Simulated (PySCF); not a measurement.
Molecule: `InChI=1S/C6H8/c1-3-5-6-4-2/h3-4H,1-2H3`.

Bonds (- single, = double, # triple, : aromatic): C1-C2, C2=C3, C3=C4, C4=C5, C5-C6. C1 carries H7, H8, H9; C2 carries H10; C5 carries H11; C6 carries H12, H13, H14.

Frames of a GFN2-xTB Langevin trajectory at 300 K; GIAO PBE0/pcSseg-1 shieldings in PySCF 2.14.0 with density-fitted response routines, gas phase, non-relativistic; equivalent atoms averaged within each frame.

Shifts are taken against calculated references (same method and geometry level): ¹³C (σref 186.93) and ¹H (σref 31.72) against TMS. The references are static minima.

Question: How do the shifts (ppm) fluctuate along the trajectory?

Answer: 
```
         time (fs)  C3/C4  C2/C5  C1/C6  H10/H11  H7/H8/H9/H12/H13/H14
optimised geometry  175.7  111.6   23.5     5.72                  2.07
               250  177.6  111.0   18.8     5.88                  1.77
               425  180.8  116.6   25.9     5.48                  2.64
               625  174.9  113.3   20.4     5.17                  1.98
               800  176.4  110.3   23.7     5.93                  2.17
              1000  177.8  116.1   27.2     6.04                  2.33
    mean of frames  177.5  113.5   23.2     5.70                  2.18
standard deviation    2.2    2.9    3.6     0.36                  0.33
```

5 frames give an uncertainty of the mean of about the standard deviation over 2.2 at best, since frames this close in time may not be independent; classical motion lacks zero-point vibration, and the reference would need the same averaging.

Time and hardware: 5 timed runs behind this (PBE0/pcSseg-1 NMR shielding; inputs of 14 atoms) took 6.2 to 19 s of wall time each (median 6.4 s), on one thread of AMD EPYC 9R45 or Arm Neoverse V1. The hosts were shared with other jobs.
